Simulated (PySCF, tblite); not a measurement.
# C₂H₉O₃−, an ion with solvent molecules as drawn: NMR shifts, interaction energy, spin-spin couplings and core binding energies, part 3 of 4

tblite 0.8.0 and PySCF 2.14.0. Atoms count from 0, parts from 1. Earlier steps stand in the parts before.

### Step 6. Counterpoise and decomposition: PBE0-D3(BJ)/def2-SVPD

The job: settings as JSON, then the geometry in Å.

```
{"job": {"kind": "inter", "xc": "PBE0", "basis": "def2-SVPD", "disp": "d3bj"}, "charge": -1, "multiplicity": 1, "parts": [{"atoms": "0-1", "charge": -1, "multiplicity": 1}, {"atoms": "2-7", "charge": 0, "multiplicity": 1}, {"atoms": "8-13", "charge": 0, "multiplicity": 1}]}
O      0.432018     0.203066    -0.521908
H      1.203888    -0.324838    -0.305152
C      0.970391     3.307326     0.752880
O      1.512194     2.526817    -0.228145
H     -0.094040     3.579969     0.554012
H      0.971793     2.827750     1.763970
H      1.507771     4.279498     0.886615
H      0.793854     1.152684    -0.428431
C      4.695597     2.629001    -0.066764
O      3.781439     1.713377     0.405684
H      4.623563     2.791341    -1.164495
H      4.595112     3.632656     0.404712
H      5.726086     2.280717     0.141265
H      2.816494     2.047110     0.143414
```

With the program's defaults for keys left out, this is: PBE0-D3(BJ)/def2-SVPD interaction energy, counterpoise and uncorrected, gas phase.

The program printed:

```text
part 1, own basis, geometry of the cluster
coarse grid: 1712 points
cycle   1  E = -75.4322051542  dE =  2.205e-02  |g| = 9.575e-01  |ddm| = 1.083e+00
cycle   2  E = -73.7711599294  dE =  1.661e+00  |g| = 2.627e+00  |ddm| = 2.731e+00
cycle   3  E = -75.6435290906  dE = -1.872e+00  |g| = 9.864e-02  |ddm| = 2.338e+00
cycle   4  E = -75.6468879346  dE = -3.359e-03  |g| = 2.168e-02  |ddm| = 1.343e-01
cycle   5  E = -75.6469804484  dE = -9.251e-05  |g| = 5.399e-03  |ddm| = 1.588e-02
cycle   6  E = -75.6469856728  dE = -5.224e-06  |g| = 1.547e-03  |ddm| = 2.305e-03
final grid: 16584 points
cycle   7  E = -75.6623622454  dE =  6.497e-06  |g| = 8.626e-03  |ddm| = 1.106e-02
cycle   8  E = -75.6623053761  dE =  5.687e-05  |g| = 1.877e-02  |ddm| = 1.674e-02
cycle   9  E = -75.6623774027  dE = -7.203e-05  |g| = 1.053e-04  |ddm| = 1.134e-02
cycle  10  E = -75.6623774055  dE = -2.814e-09  |g| = 2.894e-05  |ddm| = 1.125e-04
cycle  11  E = -75.6623774057  dE = -2.110e-10  |g| = 2.347e-06  |ddm| = 2.447e-05
converged SCF energy = -75.6623774057

part 2, own basis, geometry of the cluster
coarse grid: 4656 points
cycle   1  E = -115.2543208972  dE =  7.426e-04  |g| = 6.591e-01  |ddm| = 2.278e+00
cycle   2  E = -114.6977609565  dE =  5.566e-01  |g| = 1.625e+00  |ddm| = 1.616e+00
cycle   3  E = -115.3751896500  dE = -6.774e-01  |g| = 3.998e-02  |ddm| = 1.139e+00
cycle   4  E = -115.3753567655  dE = -1.671e-04  |g| = 3.086e-02  |ddm| = 5.998e-02
cycle   5  E = -115.3755697264  dE = -2.130e-04  |g| = 9.150e-03  |ddm| = 2.058e-02
cycle   6  E = -115.3755897081  dE = -1.998e-05  |g| = 3.107e-03  |ddm| = 6.707e-03
cycle   7  E = -115.3755916381  dE = -1.930e-06  |g| = 5.335e-04  |ddm| = 2.366e-03
final grid: 43904 points
cycle   8  E = -115.3964937654  dE = -6.830e-06  |g| = 7.291e-03  |ddm| = 2.884e-02
cycle   9  E = -115.3964684606  dE =  2.530e-05  |g| = 1.330e-02  |ddm| = 1.354e-02
cycle  10  E = -115.3965028562  dE = -3.440e-05  |g| = 2.260e-03  |ddm| = 9.293e-03
cycle  11  E = -115.3965042195  dE = -1.363e-06  |g| = 9.916e-05  |ddm| = 1.752e-03
cycle  12  E = -115.3965042219  dE = -2.360e-09  |g| = 1.630e-05  |ddm| = 1.149e-04
cycle  13  E = -115.3965042219  dE = -4.502e-11  |g| = 6.427e-06  |ddm| = 1.823e-05
converged SCF energy = -115.3965042219

part 3, own basis, geometry of the cluster
coarse grid: 4656 points
cycle   1  E = -115.4278840294  dE =  2.031e-02  |g| = 5.290e-01  |ddm| = 2.357e+00
cycle   2  E = -115.3443988197  dE =  8.349e-02  |g| = 8.487e-01  |ddm| = 9.273e-01
cycle   3  E = -115.4846145796  dE = -1.402e-01  |g| = 3.874e-02  |ddm| = 5.483e-01
cycle   4  E = -115.4848803899  dE = -2.658e-04  |g| = 1.253e-02  |ddm| = 4.199e-02
cycle   5  E = -115.4849136760  dE = -3.329e-05  |g| = 4.590e-03  |ddm| = 1.428e-02
cycle   6  E = -115.4849185685  dE = -4.893e-06  |g| = 3.409e-04  |ddm| = 4.431e-03
final grid: 43904 points
cycle   7  E = -115.5057707654  dE = -1.025e-05  |g| = 7.322e-03  |ddm| = 2.771e-02
cycle   8  E = -115.5057608502  dE =  9.915e-06  |g| = 1.038e-02  |ddm| = 1.222e-02
cycle   9  E = -115.5057811300  dE = -2.028e-05  |g| = 8.424e-04  |ddm| = 6.956e-03
cycle  10  E = -115.5057812928  dE = -1.628e-07  |g| = 5.897e-05  |ddm| = 7.079e-04
cycle  11  E = -115.5057812935  dE = -7.867e-10  |g| = 1.163e-05  |ddm| = 8.226e-05
converged SCF energy = -115.5057812935

part 1, own basis, relaxed alone
coarse grid: 1712 points
cycle   1  E = -75.4322195086  dE =  1.938e-02  |g| = 9.571e-01  |ddm| = 1.080e+00
cycle   2  E = -73.7687039739  dE =  1.664e+00  |g| = 2.628e+00  |ddm| = 2.722e+00
cycle   3  E = -75.6435449521  dE = -1.875e+00  |g| = 9.860e-02  |ddm| = 2.328e+00
cycle   4  E = -75.6468984494  dE = -3.353e-03  |g| = 2.163e-02  |ddm| = 1.339e-01
cycle   5  E = -75.6469908690  dE = -9.242e-05  |g| = 5.333e-03  |ddm| = 1.590e-02
cycle   6  E = -75.6469959664  dE = -5.097e-06  |g| = 1.532e-03  |ddm| = 2.276e-03
final grid: 16584 points
cycle   7  E = -75.6623779839  dE =  6.962e-06  |g| = 8.922e-03  |ddm| = 1.174e-02
cycle   8  E = -75.6623168253  dE =  6.116e-05  |g| = 1.945e-02  |ddm| = 1.727e-02
cycle   9  E = -75.6623941922  dE = -7.737e-05  |g| = 1.054e-04  |ddm| = 1.173e-02
cycle  10  E = -75.6623941951  dE = -2.880e-09  |g| = 2.908e-05  |ddm| = 1.126e-04
cycle  11  E = -75.6623941953  dE = -2.170e-10  |g| = 2.651e-06  |ddm| = 2.517e-05
converged SCF energy = -75.6623941953

part 2, own basis, relaxed alone
coarse grid: 4656 points
cycle   1  E = -115.4365934252  dE =  4.630e-02  |g| = 5.346e-01  |ddm| = 2.394e+00
cycle   2  E = -115.3636782916  dE =  7.292e-02  |g| = 8.214e-01  |ddm| = 9.118e-01
cycle   3  E = -115.4921458536  dE = -1.285e-01  |g| = 3.966e-02  |ddm| = 5.342e-01
cycle   4  E = -115.4924233980  dE = -2.775e-04  |g| = 1.353e-02  |ddm| = 4.367e-02
cycle   5  E = -115.4924644542  dE = -4.106e-05  |g| = 4.289e-03  |ddm| = 1.541e-02
cycle   6  E = -115.4924686762  dE = -4.222e-06  |g| = 2.632e-04  |ddm| = 4.222e-03
final grid: 43904 points
cycle   7  E = -115.5138294444  dE = -9.601e-06  |g| = 7.108e-03  |ddm| = 2.787e-02
cycle   8  E = -115.5138209830  dE =  8.461e-06  |g| = 9.822e-03  |ddm| = 1.248e-02
cycle   9  E = -115.5138395286  dE = -1.855e-05  |g| = 7.662e-04  |ddm| = 6.813e-03
cycle  10  E = -115.5138396592  dE = -1.306e-07  |g| = 5.545e-05  |ddm| = 6.538e-04
cycle  11  E = -115.5138396599  dE = -6.982e-10  |g| = 9.205e-06  |ddm| = 7.135e-05
converged SCF energy = -115.5138396599

part 3, own basis, relaxed alone: E = -115.5138396599 (as before)

cluster
final grid: 104392 points
cycle   1  E = -306.7707052787  dE = -3.053e-01  |g| = 1.920e-01  |ddm| = 2.232e+00
cycle   2  E = -306.7739010154  dE = -3.196e-03  |g| = 2.101e-01  |ddm| = 4.858e-01
cycle   3  E = -306.7815501807  dE = -7.649e-03  |g| = 5.252e-02  |ddm| = 1.829e-01
cycle   4  E = -306.7820702784  dE = -5.201e-04  |g| = 1.571e-02  |ddm| = 5.624e-02
cycle   5  E = -306.7821026897  dE = -3.241e-05  |g| = 1.025e-02  |ddm| = 1.829e-02
cycle   6  E = -306.7821221712  dE = -1.948e-05  |g| = 6.850e-04  |ddm| = 8.296e-03
cycle   7  E = -306.7821222794  dE = -1.082e-07  |g| = 1.748e-04  |ddm| = 1.121e-03
cycle   8  E = -306.7821222864  dE = -7.020e-09  |g| = 6.297e-05  |ddm| = 3.177e-04
cycle   9  E = -306.7821222874  dE = -9.659e-10  |g| = 1.348e-05  |ddm| = 1.010e-04
converged SCF energy = -306.7821222874

part 1 in the basis of the cluster
final grid: 104392 points
cycle   1  E = -75.6634468038  dE = -1.059e-03  |g| = 7.611e-03  |ddm| = 6.358e-01
cycle   2  E = -75.6634345419  dE =  1.226e-05  |g| = 1.459e-02  |ddm| = 9.566e-02
cycle   3  E = -75.6634786270  dE = -4.409e-05  |g| = 1.486e-03  |ddm| = 3.106e-02
cycle   4  E = -75.6634799804  dE = -1.353e-06  |g| = 1.285e-04  |ddm| = 2.571e-02
cycle   5  E = -75.6634800086  dE = -2.824e-08  |g| = 3.619e-05  |ddm| = 3.891e-03
cycle   6  E = -75.6634800105  dE = -1.833e-09  |g| = 5.841e-06  |ddm| = 1.023e-03
cycle   7  E = -75.6634800105  dE = -3.112e-11  |g| = 1.401e-06  |ddm| = 8.973e-05
converged SCF energy = -75.6634800105

part 2 in the basis of the cluster
final grid: 104392 points
cycle   1  E = -115.3975128697  dE = -1.036e-03  |g| = 2.602e-03  |ddm| = 8.220e-01
cycle   2  E = -115.3975150166  dE = -2.147e-06  |g| = 1.530e-03  |ddm| = 3.750e-02
cycle   3  E = -115.3975149194  dE =  9.723e-08  |g| = 1.662e-03  |ddm| = 3.381e-03
cycle   4  E = -115.3975154721  dE = -5.527e-07  |g| = 3.647e-04  |ddm| = 1.360e-03
cycle   5  E = -115.3975155044  dE = -3.232e-08  |g| = 5.403e-05  |ddm| = 3.829e-04
cycle   6  E = -115.3975155052  dE = -7.595e-10  |g| = 6.822e-06  |ddm| = 7.084e-05
converged SCF energy = -115.3975155052

part 3 in the basis of the cluster
final grid: 104392 points
cycle   1  E = -115.5064798411  dE = -7.028e-04  |g| = 1.587e-03  |ddm| = 7.059e-01
cycle   2  E = -115.5064808860  dE = -1.045e-06  |g| = 3.763e-04  |ddm| = 3.129e-02
cycle   3  E = -115.5064808899  dE = -3.889e-09  |g| = 3.763e-04  |ddm| = 1.762e-03
cycle   4  E = -115.5064809230  dE = -3.317e-08  |g| = 5.378e-05  |ddm| = 3.712e-04
cycle   5  E = -115.5064809235  dE = -5.012e-10  |g| = 1.409e-05  |ddm| = 4.520e-05
converged SCF energy = -115.5064809235

Interaction energy (kcal/mol)
  counterpoise     -136.332
  uncorrected      -138.110
  dispersion part    -1.640
  deformation        78.564
  binding           -57.768

Decomposition of the uncorrected value (kcal/mol)
  electrostatic    -124.464
  Pauli             186.745
  orbital          -198.751
  dispersion         -1.640

Charge of each part in the cluster: -0.608 -0.245 -0.147
```

Run time: 19 s. Hardware: 1 thread of Intel Xeon 6975P-C, shared host; peak memory 0.74 GiB.

Counterpoise interaction energy: -136.3 kcal/mol.

At this geometry H7 has moved to O0 of another part (1.02 Å), so this energy is mostly that of cutting a chemical bond between strained fragments, not an intermolecular interaction.

### Step 7. J couplings: B3LYP/aug-pcJ-1

Settings changed since step 6:

```diff
@@ -1,2 +1,2 @@
-{"job": {"kind": "inter", "xc": "PBE0", "basis": "def2-SVPD", "disp": "d3bj"}, "charge": -1, "multiplicity": 1, "parts": [{"atoms": "0-1", "charge": -1, "multiplicity": 1}, {"atoms": "2-7", "charge": 0, "multiplicity": 1}, {"atoms": "8-13", "charge": 0, "multiplicity": 1}]}
+{"job": {"kind": "j", "xc": "B3LYP", "basis": "aug-pcJ-1"}, "charge": -1, "multiplicity": 1, "parts": [{"atoms": "0-1", "charge": -1, "multiplicity": 1}, {"atoms": "2-7", "charge": 0, "multiplicity": 1}, {"atoms": "8-13", "charge": 0, "multiplicity": 1}]}
 O      0.432018     0.203066    -0.521908
```

Level: B3LYP/aug-pcJ-1 indirect spin-spin coupling, non-relativistic, gas phase.

The program printed:

```text
coarse grid: 11016 points
cycle   1  E = -307.0062111541  dE =  1.423e-01  |g| = 1.257e+00  |ddm| = 3.521e+00
cycle   2  E = -301.8810096516  dE =  5.125e+00  |g| = 3.617e+00  |ddm| = 1.036e+02
cycle   3  E = -307.0898809920  dE = -5.209e+00  |g| = 1.033e+00  |ddm| = 1.036e+02
cycle   4  E = -307.2843432899  dE = -1.945e-01  |g| = 2.906e-01  |ddm| = 1.054e+00
cycle   5  E = -307.3067041625  dE = -2.236e-02  |g| = 1.480e-01  |ddm| = 6.365e-01
cycle   6  E = -307.3102017732  dE = -3.498e-03  |g| = 3.675e-02  |ddm| = 2.183e-01
cycle   7  E = -307.3104211464  dE = -2.194e-04  |g| = 1.558e-02  |ddm| = 5.252e-02
cycle   8  E = -307.3104614559  dE = -4.031e-05  |g| = 4.026e-03  |ddm| = 1.880e-02
cycle   9  E = -307.3104640456  dE = -2.590e-06  |g| = 1.331e-03  |ddm| = 5.980e-03
final grid: 104392 points
cycle  10  E = -307.3750260208  dE = -1.730e-04  |g| = 6.960e-03  |ddm| = 1.127e-01
cycle  11  E = -307.3750173278  dE =  8.693e-06  |g| = 9.420e-03  |ddm| = 1.334e-02
cycle  12  E = -307.3750335702  dE = -1.624e-05  |g| = 1.314e-03  |ddm| = 8.992e-03
cycle  13  E = -307.3750337592  dE = -1.890e-07  |g| = 7.514e-04  |ddm| = 1.975e-03
cycle  14  E = -307.3750338725  dE = -1.133e-07  |g| = 8.906e-05  |ddm| = 7.121e-04
cycle  15  E = -307.3750338736  dE = -1.077e-09  |g| = 4.882e-05  |ddm| = 1.699e-04
cycle  16  E = -307.3750338740  dE = -4.139e-10  |g| = 7.135e-06  |ddm| = 5.974e-05
converged SCF energy = -307.3750338740

Indirect spin-spin couplings (Hz)
  i      j    bonds     total        FC       PSO       DSO        SD
  0 O    1 H    1    -73.785   -57.082   -15.274    -0.170    -1.259
  0 O    2 C   99      0.342     0.395    -0.098     0.018     0.027
  0 O    3 O   99      7.127     8.034    -1.143     0.008     0.227
  0 O    5 H   99      0.191     0.184    -0.009     0.019    -0.003
  0 O    6 H   99     -0.985    -0.953    -0.194     0.174    -0.013
  0 O    7 H    1    -67.524   -62.362    -4.871    -0.265    -0.026
  0 O   13 H   99      0.226     0.205     0.079    -0.096     0.038
  1 H    3 O   99      1.202     1.108     0.066     0.016     0.012
  1 H    7 H    2    -10.559   -11.007     4.839    -4.391         -
  2 C    3 O    1     26.952    25.327     2.190    -0.085    -0.481
  2 C    4 H    1    133.601   132.180     0.588     0.762     0.071
  2 C    5 H    1    131.911   130.523     0.533     0.784     0.071
  2 C    6 H    1    131.415   129.977     0.602     0.776     0.059
  2 C    7 H   99     -0.308    -0.267    -0.123     0.155    -0.073
  2 C    9 O   99      0.462     0.510    -0.083     0.009     0.026
  2 C   13 H   99     -0.472    -0.410    -0.157     0.172    -0.076
  3 O    4 H    2     -6.943    -6.049    -1.160     0.204     0.062
  3 O    5 H    2     -4.742    -3.851    -1.185     0.209     0.085
  3 O    6 H    2     -6.506    -5.597    -1.181     0.201     0.072
  3 O    7 H   99      8.720     8.587     1.135    -0.735    -0.268
  3 O    8 C   99      0.248     0.297    -0.077    -0.000     0.027
  3 O    9 O   99     11.600    12.223    -0.953     0.014     0.316
  3 O   10 H   99      0.198     0.185     0.080    -0.061    -0.007
  3 O   11 H   99      0.165     0.179    -0.002    -0.021     0.009
  3 O   12 H   99     -0.366    -0.316    -0.202     0.157    -0.005
  3 O   13 H   99      6.263     5.882     1.339    -0.797    -0.161
  4 H    5 H    2    -10.671   -10.654     2.022    -2.040         -
  4 H    6 H    2    -10.678   -10.656     2.055    -2.077         -
  4 H    7 H   99      0.370     0.356    -0.870     0.885         -
  4 H    9 O   99     -1.049    -1.018    -0.188     0.168    -0.010
  4 H   13 H   99      3.436     3.337     1.705    -1.606         -
  5 H    7 H   99      0.270     0.272    -0.872     0.870         -
  5 H    9 O   99      0.224     0.213     0.054    -0.037    -0.007
  5 H   13 H   99      0.748     0.773    -1.230     1.206         -
  6 H    7 H   99      1.992     1.885     1.486    -1.379         -
  6 H    9 O   99      0.182     0.187    -0.033     0.019     0.009
  6 H   13 H   99      0.198     0.237    -0.733     0.694         -
  8 C    9 O    1     21.916    22.153     0.816    -0.078    -0.975
  8 C   13 H    2     -2.824    -2.738     0.244    -0.330         -
  9 O   10 H    2     -3.849    -3.062    -1.133     0.229     0.116
  9 O   11 H    2     -4.200    -3.399    -1.148     0.226     0.121
  9 O   12 H    2    -10.447    -9.629    -1.080     0.189     0.072
  9 O   13 H    1    -60.449   -57.251    -2.866    -0.531     0.199
 10 H   13 H    3      2.042     2.201    -0.134    -0.026         -
 11 H   13 H    3      0.947     1.114     0.125    -0.292         -
 12 H   13 H    3     13.362    13.294     3.663    -3.595         -

== part 1 alone, relaxed ==
coarse grid: 1712 points
cycle   1  E = -75.5560668350  dE =  4.869e-02  |g| = 1.057e+00  |ddm| = 8.511e-01
cycle   2  E = -71.9802486199  dE =  3.576e+00  |g| = 3.047e+00  |ddm| = 1.151e+01
cycle   3  E = -75.7601326730  dE = -3.780e+00  |g| = 3.474e-01  |ddm| = 1.150e+01
cycle   4  E = -75.7950825740  dE = -3.495e-02  |g| = 5.126e-02  |ddm| = 3.314e-01
cycle   5  E = -75.7955492446  dE = -4.667e-04  |g| = 1.709e-02  |ddm| = 4.050e-02
cycle   6  E = -75.7956025901  dE = -5.335e-05  |g| = 6.354e-03  |ddm| = 1.109e-02
cycle   7  E = -75.7956092398  dE = -6.650e-06  |g| = 2.711e-03  |ddm| = 2.351e-03
final grid: 16584 points
cycle   8  E = -75.8122268148  dE = -2.841e-05  |g| = 8.721e-03  |ddm| = 9.534e-03
cycle   9  E = -75.8121566362  dE =  7.018e-05  |g| = 2.106e-02  |ddm| = 1.489e-02
cycle  10  E = -75.8122397585  dE = -8.312e-05  |g| = 6.675e-04  |ddm| = 1.127e-02
cycle  11  E = -75.8122398480  dE = -8.952e-08  |g| = 4.070e-05  |ddm| = 3.924e-04
cycle  12  E = -75.8122398484  dE = -3.832e-10  |g| = 6.745e-06  |ddm| = 3.517e-05
converged SCF energy = -75.8122398484

Indirect spin-spin couplings (Hz)
  i      j    bonds     total        FC       PSO       DSO        SD
  0 O    1 H    1    -63.137   -36.743   -21.358    -0.072    -4.964

== part 2 alone, relaxed ==
coarse grid: 4656 points
cycle   1  E = -115.6430154508  dE =  5.662e-02  |g| = 6.301e-01  |ddm| = 1.856e+00
cycle   2  E = -115.5050790777  dE =  1.379e-01  |g| = 1.077e+00  |ddm| = 1.391e+00
cycle   3  E = -115.7142239348  dE = -2.091e-01  |g| = 5.463e-02  |ddm| = 8.825e-01
cycle   4  E = -115.7146624271  dE = -4.385e-04  |g| = 2.493e-02  |ddm| = 4.607e-02
cycle   5  E = -115.7147968782  dE = -1.345e-04  |g| = 6.292e-03  |ddm| = 1.937e-02
cycle   6  E = -115.7148052776  dE = -8.399e-06  |g| = 3.872e-04  |ddm| = 4.677e-03
final grid: 43904 points
cycle   7  E = -115.7398007553  dE = -6.137e-05  |g| = 4.546e-03  |ddm| = 1.890e-02
cycle   8  E = -115.7397982890  dE =  2.466e-06  |g| = 5.602e-03  |ddm| = 5.739e-03
cycle   9  E = -115.7398046044  dE = -6.315e-06  |g| = 6.832e-04  |ddm| = 3.526e-03
cycle  10  E = -115.7398046461  dE = -4.162e-08  |g| = 4.554e-04  |ddm| = 8.236e-04
cycle  11  E = -115.7398046848  dE = -3.878e-08  |g| = 9.988e-06  |ddm| = 3.171e-04
cycle  12  E = -115.7398046849  dE = -1.671e-11  |g| = 2.301e-06  |ddm| = 1.077e-05
converged SCF energy = -115.7398046849

Indirect spin-spin couplings (Hz)
  i      j    bonds     total        FC       PSO       DSO        SD
  0 C    1 O    1     17.901    20.939    -1.230    -0.061    -1.747
  0 C    2 H    1    142.832   141.682     0.404     0.616     0.130
  0 C    3 H    1    142.823   141.673     0.404     0.616     0.130
  0 C    4 H    1    148.401   147.313     0.326     0.610     0.152
  0 C    5 H    2     -2.631    -2.814     0.935    -0.795     0.043
  1 O    2 H    2     -2.558    -2.117    -0.865     0.275     0.148
  1 O    3 H    2     -2.557    -2.116    -0.865     0.275     0.148
  1 O    4 H    2    -14.027   -13.245    -1.051     0.191     0.078
  1 O    5 H    1    -77.805   -64.661   -12.132    -0.243    -0.768
  2 H    3 H    2     -7.649    -7.949     2.753    -2.785     0.331
  2 H    4 H    2    -12.936   -13.219     2.692    -2.744     0.335
  2 H    5 H    3      1.643     1.760     1.306    -1.486     0.063
  3 H    5 H    3      1.637     1.755     1.307    -1.487     0.063
  4 H    5 H    3     17.943    17.890     4.937    -4.906     0.021

== part 3 alone, relaxed ==
coarse grid: 4656 points
cycle   1  E = -115.6430154508  dE =  5.662e-02  |g| = 6.301e-01  |ddm| = 1.856e+00
cycle   2  E = -115.5050790777  dE =  1.379e-01  |g| = 1.077e+00  |ddm| = 1.391e+00
cycle   3  E = -115.7142239348  dE = -2.091e-01  |g| = 5.463e-02  |ddm| = 8.825e-01
cycle   4  E = -115.7146624271  dE = -4.385e-04  |g| = 2.493e-02  |ddm| = 4.607e-02
cycle   5  E = -115.7147968782  dE = -1.345e-04  |g| = 6.292e-03  |ddm| = 1.937e-02
cycle   6  E = -115.7148052776  dE = -8.399e-06  |g| = 3.872e-04  |ddm| = 4.677e-03
final grid: 43904 points
cycle   7  E = -115.7398007553  dE = -6.137e-05  |g| = 4.546e-03  |ddm| = 1.890e-02
cycle   8  E = -115.7397982890  dE =  2.466e-06  |g| = 5.602e-03  |ddm| = 5.739e-03
cycle   9  E = -115.7398046044  dE = -6.315e-06  |g| = 6.832e-04  |ddm| = 3.526e-03
cycle  10  E = -115.7398046461  dE = -4.162e-08  |g| = 4.554e-04  |ddm| = 8.236e-04
cycle  11  E = -115.7398046848  dE = -3.878e-08  |g| = 9.988e-06  |ddm| = 3.171e-04
cycle  12  E = -115.7398046849  dE = -1.671e-11  |g| = 2.301e-06  |ddm| = 1.077e-05
converged SCF energy = -115.7398046849

Indirect spin-spin couplings (Hz)
  i      j    bonds     total        FC       PSO       DSO        SD
  0 C    1 O    1     17.893    20.930    -1.230    -0.061    -1.746
  0 C    5 H    2     -2.629    -2.812     0.935    -0.795     0.043
  1 O    2 H    2     -2.551    -2.109    -0.865     0.275     0.148
  1 O    3 H    2     -2.553    -2.111    -0.865     0.275     0.148
  1 O    4 H    2    -14.021   -13.239    -1.051     0.191     0.078
  1 O    5 H    1    -77.805   -64.661   -12.132    -0.243    -0.768
  2 H    5 H    3      1.641     1.758     1.306    -1.486     0.063
  3 H    5 H    3      1.634     1.752     1.307    -1.487     0.063
  4 H    5 H    3     17.942    17.890     4.937    -4.906     0.021
```

Run time: 45 s. Hardware: 1 thread of Intel Xeon 6975P-C, shared host; peak memory 1.2 GiB.

A choice of the couplings up to four bonds, sorted by the number of bonds; isotopes 13C, 1H, 17O:

```
   pair  bonds  J (Hz)  Fermi contact (Hz)  dihedral (°)
  C2–H4      1   133.6               132.2             –
  C2–H5      1   131.9               130.5             –
  C2–H6      1   131.4               130.0             –
  O0–H1      1   -73.8               -57.1             –
  O0–H7      1   -67.5               -62.4             –
 O9–H13      1   -60.4               -57.3             –
  C2–O3      1    27.0                25.3             –
  C8–O9      1    21.9                22.2             –
  H4–H6      2   -10.7               -10.7             –
  H4–H5      2   -10.7               -10.7             –
  H1–H7      2   -10.6               -11.0             –
 O9–H12      2   -10.4                -9.6             –
  O3–H4      2    -6.9                -6.0             –
  O3–H6      2    -6.5                -5.6             –
  O3–H5      2    -4.7                -3.9             –
 O9–H11      2    -4.2                -3.4             –
 O9–H10      2    -3.8                -3.1             –
H12–H13      3    13.4                13.3          -177
H10–H13      3     2.0                 2.2           -57
```

The spin-dipole term was solved for some atoms only; pairs without it lack that part.

Quadrupole couplings from the field gradients of the same density:

```
atom  isotope  eQq/h (MHz)     η
  O9      17O        -10.5  0.70
  O3      17O        -10.4  0.18
  O0      17O       -8.786  0.94
```

(Continued in part 4 of 4.)
